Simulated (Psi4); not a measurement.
**BH5Si (SMILES [H]B([H])[SiH3]) at FNO-CCSD(T)/aug-cc-pVDZ (occ tolerance 1e-05, sweep point 5)**

Aim: the energy change on altering one bond length of BH5Si at FNO-CCSD(T)/aug-cc-pVDZ (occ tolerance 1e-05, sweep point 5), from 2 runs. The job is set up through a Python script.

The results are computed with Psi4 1.11.

### 1 The molecule

The species is BH5Si (7 atoms), typed as a singlet with charge 0. SMILES: `[H]B([H])[SiH3]`. The shape comes from GFN2-xTB, which is rough for such elements, and wasn't checked as a minimum.

Bond lengths: B1–Si4 1.956 Å, B1–H2 1.170 Å, B1–H3 1.170 Å, Si4–H5 1.472 Å, Si4–H6 1.472 Å, Si4–H7 1.474 Å. Angles: B1–Si4–H5 115.1°, B1–Si4–H6 115.2°, B1–Si4–H7 111.4°, H2–B1–Si4 121.7°, H3–B1–Si4 121.7°, H5–Si4–H6 104.4°, H5–Si4–H7 104.9°, H6–Si4–H7 104.9°, H2–B1–H3 116.6°.

### 2 A single-point energy at FNO-CCSD(T)/aug-cc-pVDZ (occ tolerance 1e-05, sweep point 5)

File job.py:

```python
import psi4

psi4.set_memory(1600000000)
psi4.set_num_threads(1)
psi4.core.set_output_file('output.dat', False)

geom = psi4.geometry("""
0 1
B      0.595540     1.038560     0.005960
H      1.765140     1.076930     0.027400
H      0.039220     2.066980    -0.048000
Si    -0.377680    -0.657970     0.018400
H     -1.713750    -0.605710     0.632990
H      0.300530    -1.764180     0.713070
H     -0.608990    -1.154610    -1.349820
units angstrom
symmetry c1
""")

psi4.set_options({
    'basis': 'aug-cc-pVDZ',
    'puream': True,
    'scf_type': 'pk',
    'num_frozen_docc': 6,
    'occ_tolerance': 1e-05,
})

energy_value, wavefunction = psi4.energy('fno-ccsd(t)', molecule=geom, return_wfn=True)
print('E =', round(energy_value, 9))
for k, v in sorted(psi4.core.scalar_variables().items()):
    print(f'{k:45s} {v:18.10f}')
```

Command:

```bash
$ python job.py
```

output.dat:

```text
=> Loading Basis Set <=

    Name: AUG-CC-PVDZ
    Role: ORBITAL
    Keyword: BASIS

         ---------------------------------------------------------
                                   SCF
                              RHF Reference
                        1 Threads,   1525 MiB Core
         ---------------------------------------------------------

  ==> Geometry <==

    Molecular point group: c1
    Full point group: C1

    Geometry (in Angstrom), charge = 0, multiplicity = 1:

       Center              X                  Y                   Z               Mass
    ------------   -----------------  -----------------  -----------------  -----------------
         B            0.691607331775     1.205684648121    -0.006665457863    11.009305360000
         H            1.861207331775     1.244054648121     0.014774542137     1.007825032230
         H            0.135287331775     2.234104648121    -0.060625457863     1.007825032230
         SI          -0.281612668225    -0.490845351879     0.005774542137    27.976926534650
         H           -1.617682668225    -0.438585351879     0.620364542137     1.007825032230
         H            0.396597331775    -1.597055351879     0.700444542137     1.007825032230
         H           -0.512922668225    -0.987485351879    -1.362445457863     1.007825032230

[... 80 lines left out ...]
   @RHF iter   1:  -316.42741658802538   -7.36532e-01   1.90372e-03 DIIS/ADIIS
[... 4 lines left out ...]
   @RHF iter   6:  -316.47714802692906   -7.97121e-07   1.18624e-06 DIIS
[... 4 lines left out ...]
  Energy and wave function converged.
[... 33 lines left out ...]
    Two-Electron Energy =                 168.0902330502838424
[... 38 lines left out ...]
 OEINTS: Overlap, kinetic, potential, dipole, and quadrupole integrals
[... 28 lines left out ...]
      * MP2 total energy:                   -316.674243270171
[... 111 lines left out ...]
        OS MP2 correlation energy:            -0.170444926148
[... 5 lines left out ...]
        SS MP2.5 correlation energy:          -0.028149201103
[... 5 lines left out ...]
        MP3 correlation energy:               -0.235428509786
[... 5 lines left out ...]
      * MP4(SDQ) total energy:              -316.719326986608
[... 1 line left out ...]
        OS CCSD correlation energy:           -0.214099822083
        SS CCSD correlation energy:           -0.029234623433
        CCSD correlation energy:              -0.243334445516
      * CCSD total energy:                  -316.720482498402

  Total time for CCSD iterations:        0.91 s (user)
                                         0.31 s (system)
                                            2 s (total)

  Time per iteration:                    0.07 s (user)
                                         0.02 s (system)
                                         0.17 s (total)

	total time  =          2 seconds =       0.03 minutes

        ==> Resort (ov|vv) integrals for low-memory (T) computation <==

        *******************************************************
        *                                                     *
        *                      CCSD(T)                        *
        *                                                     *
        *******************************************************

        Using low-memory algorithm.

        num_threads:                      1
        available memory:        1525.88 mb
        memory requirements:        2.74 mb

        Number of abc combinations: 57155

        Computing (T) correction...

        % complete  total time
              10.0         0 s
              20.0         0 s
              30.0         0 s
              40.0         1 s
              50.0         1 s
              60.0         1 s
              70.0         1 s
              80.0         1 s
              90.0         2 s

        (T) energy                            -0.005667130132

        CCSD(T) correlation energy            -0.249001575648
      * CCSD(T) total energy                -316.726149628534

	total time  =          2 seconds =       0.03 minutes
```

Run time: 12 s. Hardware: 1 thread of AMD EPYC 9R45 (Zen 5), shared host; peak memory 0.73 GiB.

### 3 The distorted shape, same level

File calc.py:

```python
import psi4

psi4.set_memory(1600000000)
psi4.set_num_threads(1)
psi4.core.set_output_file('psi4.out', False)

geom = psi4.geometry("""
0 1
B      0.780588     1.435873     1.100538
H      1.950188     1.474243     1.121978
H      0.224268     2.464293     1.046578
Si    -0.192632    -0.260657     1.112978
H     -1.528702    -0.208397     1.727568
H      0.485578    -1.366867     1.807648
H     -0.608990    -1.154610    -1.349820
symmetry c1
""")

psi4.set_options({
    'basis': 'aug-cc-pVDZ',
    'puream': True,
    'scf_type': 'pk',
    'num_frozen_docc': 6,
    'occ_tolerance': 1e-05,
})

e, wfn = psi4.energy('fno-ccsd(t)', return_wfn=True)
print('E =', round(e, 9))
```

Command:

```bash
$ python calc.py
```

psi4.out (excerpt; [...] marks lines left out):

```text
[...]
   @RHF iter   2:  -316.31061842419206   -1.30424e-01   2.06857e-03 ADIIS/DIIS
[...]
   @RHF iter   7:  -316.35273511923231   -1.15939e-06   1.78630e-06 DIIS
[...]
      * MP2 total energy:                   -316.559619006613
[...]
      * CCSD total energy:                  -316.618582709733
[...]
      * CCSD(T) total energy                -316.628583821813
[...]
```

Standard output:

```text
E = -316.628583822
```

It took 13 s on 1 thread of AMD EPYC 9R45 (Zen 5), shared host; peak memory 0.73 GiB.

### 4 Results

Level: FNO-CCSD(T)/aug-cc-pVDZ (occ tolerance 1e-05, sweep point 5), 6 core orbitals frozen.

| quantity | value |
| --- | --- |
| first shape: total energy | -316.72615 Eh |
| first shape: HOMO energy (Hartree–Fock orbitals) | -11.75 eV |
| first shape: LUMO energy (Hartree–Fock orbitals) | 1.32 eV |
| first shape: HOMO–LUMO gap (Hartree–Fock orbitals) | 13.07 eV |
| first shape: correlation energy (6 core orbitals frozen) | -249.0 mEh |
| first shape: (T) correction | -5.67 mEh |
| first shape: T1 diagnostic | 0.012 |
| distorted shape: total energy | -316.62858 Eh |
| distorted shape: HOMO energy (Hartree–Fock orbitals) | -9.11 eV |
| distorted shape: LUMO energy (Hartree–Fock orbitals) | -0.34 eV |
| distorted shape: HOMO–LUMO gap (Hartree–Fock orbitals) | 8.77 eV |
| distorted shape: correlation energy (6 core orbitals frozen) | -275.8 mEh |
| distorted shape: (T) correction | -10.00 mEh |
| distorted shape: T1 diagnostic | 0.033 |
| energy change with the Si4–H7 bond stretched from 1.474 to 2.653 Å | 2.655 eV |

**Reading.** One bond (distorted shape) is far stretched, which a spin-restricted single reference describes badly; perturbation theory on it can break down and give far too much correlation. With the Si4–H7 bond stretched from 1.474 to 2.653 Å the energy rises by 2.65 eV (61 kcal/mol). The first shape isn't relaxed at this level, so the change isn't measured from a minimum. A restricted reference can't describe the breaking bond well at this length. The triples (first shape) make up 2.3 % of the correlation energy. The T1 diagnostic (distorted shape) of 0.033 is above the customary mark of 0.02, so a single reference may not serve. The triples (distorted shape) make up 3.6 % of the correlation energy.
